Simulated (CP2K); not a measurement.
# BH2F (SMILES BF): BLYP/cc-pVDZ (lebedev grid 302, ngrids 4, radial grid 75)

Aim: the vertical singlet–triplet gap of BH2F at BLYP/cc-pVDZ (lebedev grid 302, ngrids 4, radial grid 75), from 2 runs. 

The calculation is run with CP2K 2026.2.

4 further runs of the same task are left out: 4 set aside as unsound or not needed.

## 1. Starting point

The species is BH2F (4 atoms), meant as a singlet with charge 0. As SMILES, `BF`. The shape is that of a PBE0-D4/def2-TZVP optimisation.

Bond lengths: B1–F2 1.317 Å, B1–H3 1.197 Å, B1–H4 1.198 Å. Angles: F2–B1–H3 117.8°, F2–B1–H4 117.8°, H3–B1–H4 124.4°.

## 2. The charge distribution at BLYP/cc-pVDZ (lebedev grid 302, ngrids 4, radial grid 75)

File molecule.inp:

```
&global
 project molecule
 run_type ENERGY_FORCE
 print_level MEDIUM
&end global

&force_eval
 method QS
 &dft
  basis_set_file_name ./cc_pvdz.basis
  potential_file_name POTENTIAL
  &qs
   method GAPW
   eps_default 1.0E-10
  &end qs
  &mgrid
   cutoff 320
   rel_cutoff 50
   ngrids 4
  &end mgrid
  &poisson
   periodic NONE
   poisson_solver MULTIPOLE
  &end poisson
  &scf
   scf_guess ATOMIC
   eps_scf 5.0E-07
   max_scf 30
   &ot
    minimizer DIIS
    preconditioner FULL_ALL
   &end ot
   &outer_scf
    eps_scf 5.0E-07
    max_scf 8
   &end outer_scf
  &end scf
  # exchange and correlation
  &xc
   &xc_functional BLYP
   &end xc_functional
  &end xc
  &localize
   method JACOBI
   operator BERRY
   eps_localization 1.0E-5
   &print
    &wannier_centers
     ions+centers T
     filename =centres.xyz
    &end wannier_centers
    &wannier_spreads
     filename =spreads.txt
    &end wannier_spreads
   &end print
  &end localize
  &print
   &moments
    periodic F
    reference COM
    max_moment 2
   &end moments
   &mo_cubes
    nlumo 1
    nhomo -1
    write_cube F
   &end mo_cubes
   &hirshfeld OFF
   &end hirshfeld
  &end print
 &end dft
 # atoms, cell and kinds
 &subsys
  # box in angstrom
  &cell
   abc 9.1 8.5 8.5
   periodic NONE
  &end cell
  &coord
   UNIT bohr
   B     -0.0515895    -0.0075589    -0.0582036
   F      2.0053774    -0.5606817     1.2281330
   H     -1.9133477    -1.2266212     0.3518670
   H      0.0646286     1.6811004    -1.5601579
  &end coord
  &topology
   &center_coordinates
   &end center_coordinates
  &end topology
  &kind B
   basis_set cc-pVDZ
   potential ALL
   lebedev_grid 302
   radial_grid 75
  &end kind
  &kind F
   basis_set cc-pVDZ
   potential ALL
   lebedev_grid 302
   radial_grid 75
  &end kind
  &kind H
   basis_set cc-pVDZ
   potential ALL
   lebedev_grid 302
   radial_grid 75
  &end kind
 &end subsys
 # extra output
 &print
  &forces ON
  &end forces
 &end print
&end force_eval
```

On the command line:

```bash
$ OMP_NUM_THREADS=1 cp2k.psmp -i molecule.inp -o molecule.out
```

Output (excerpt; [...] marks lines left out):

```text
CP2K| version string:                                       CP2K version 2026.2
[...]
 GLOBAL| Method name                                                        CP2K
[...]
 GLOBAL| Run type                                                   ENERGY_FORCE
[...]
 DFT| Spin restricted Kohn-Sham (RKS) calculation                            RKS
 DFT| Multiplicity                                                             1
[...]
 DFT| Charge                                                                   0
[...]
 FUNCTIONAL| BECKE88:
 FUNCTIONAL| LYP:
 QS| Method:                                                                GAPW
[...]
 QS| Density cutoff [a.u.]:                                                160.0
[...]
 QS| Relative density cutoff [a.u.]:                                        25.0
[...]
                             - Atoms:                                          4
[...]
                             - Spherical basis functions:                     38
[...]
 Number of electrons:                                                         16
[...]
     1 OT DIIS     0.15E+00    0.4     0.35834260      -121.8207660211 -1.22E+02
[...]
    21 OT DIIS     0.15E+00    0.4     0.00000029      -125.8957977843 -2.62E-11
  *** SCF run converged in    21 steps ***
[...]
  Overlap energy of the core charge distribution:               0.00001510942714
  Self energy of the core charge distribution:               -123.63667541134389
  Core Hamiltonian energy:                                    -10.13620838830108
  Hartree energy:                                              28.39901552133363
  Exchange-correlation energy:                                 -5.26081594522848
[...]
                     Mulliken Population Analysis
 #  Atom  Element  Kind  Atomic population                           Net charge
       1     B        1          4.807720                              0.192280
       2     F        2          9.031074                             -0.031074
       3     H        3          1.080397                             -0.080397
       4     H        3          1.080810                             -0.080810
 # Total charge                             16.000000                 -0.000000
[...]
  Dipole moment [Debye]
    X= -0.3508297E+00 Y=  0.9463486E-01 Z= -0.2198876E+00  Total=      0.4247208
  Quadrupole moment [Debye*Angstrom]
[...]
 HOMO - LUMO gap [eV] :    5.598489
[...]
 ENERGY| Total FORCE_EVAL ( QS ) energy [hartree]           -125.895797784310233
 FORCES| Atomic forces [hartree/bohr]
 FORCES|   Atom     x               y               z               |f|
 FORCES|      1 -1.11251506E-02  3.01997890E-03 -6.98837379E-03   1.34806015E-02
 FORCES|      2  1.71526427E-02 -4.60963520E-03  1.07236911E-02   2.07475165E-02
 FORCES|      3 -6.60604772E-03 -4.46368358E-03  1.58958005E-03   8.12964343E-03
 FORCES|      4  5.82794708E-04  6.05579155E-03 -5.32447949E-03   8.08469806E-03
 FORCES| Sum     4.23913630E-06  2.45166627E-06  4.17876567E-07
 FORCES| Total atomic force                                       4.91483112E-06
[...]
```

Run time: 11 s. Hardware: 1 thread of Arm Neoverse V2, shared host; peak memory 0.49 GiB.

Atomic charges (e):

| atom | Mulliken |
| --- | --- |
| B1 | +0.192 |
| F2 | -0.031 |
| H3 | -0.080 |
| H4 | -0.081 |

(Continued in part 2 of 2.)
